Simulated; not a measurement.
Relative stability

Two relaxed structures of C$_{2}$H$_{3}$OS (charge -1), closed shell (PBE0-D4/def2-TZVPD; forces vanish, vibrations not checked).

A:

| atom | x (Å) | y (Å) | z (Å) |
| --- | --- | --- | --- |
| C1 | 0.3753 | 0.4972 | -0.1736 |
| C2 | -0.1385 | -0.7420 | 0.0808 |
| O3 | 0.1462 | -1.6440 | 0.8687 |
| S4 | -1.6192 | -1.1190 | -1.1076 |
| H5 | 1.2414 | 0.8338 | 0.3865 |
| H6 | -2.0134 | -2.1886 | -0.4028 |
| H7 | -0.0739 | 1.1524 | -0.9073 |

B:

C1  (0.175, 0.644, 0.014)
C2  (0.096, -0.868, 0.121)
O3  (1.166, -1.258, 0.688)
S4  (1.506, -2.954, 1.019)
H5  (1.095, 1.086, 0.427)
H6  (-0.701, 1.067, 0.520)
H7  (0.072, 0.917, -1.043)
(Å)

Program: an electronic-structure code. Basis: def2-TZVPPD. Cores are frozen in the correlated methods. B3LYP uses VWN-RPA correlation.

**Question.** Which structure is lower at CCSD(T), and by how much? (To be estimated.)

**Answer.** The calculation gives: A, by 243.5 kJ/mol (electronic energy, against the other). By their contacts, A is C₂H₃OS ([CH2][C]([O])[SH]), total charge -1 and B is C₂H₃OS ([CH3][C][O][S]), total charge -1.

All methods give the same order:

```csv
method,E(B) − E(A) (kJ/mol)
PBE-D4,263.9
r2SCAN-D4,274.0
PBE0-D4,264.1
B3LYP-D4,250.6
wB97M-V,238.7
HF,209.6
MP2,277.7
CCSD,236.0
CCSD(T),243.5
```

No T1 diagnostic of these runs exceeds 0.022. The restricted Hartree–Fock reference is unstable towards an unrestricted one at one or more of these structures.

Labels in which every atom is bracketed show which atoms are joined, not bond orders.

For scale, one of the runs: CCSD(T)/def2-TZVPPD, 216 basis functions, launched by `dft run in.yaml --threads 2 --pin off --events-out ev --progress --plain --max-ram 4352MiB`. The run took 120 s on 2 CPU threads of an Arm Neoverse V2 (shared host), with 3.2 GiB of host memory at its peak.
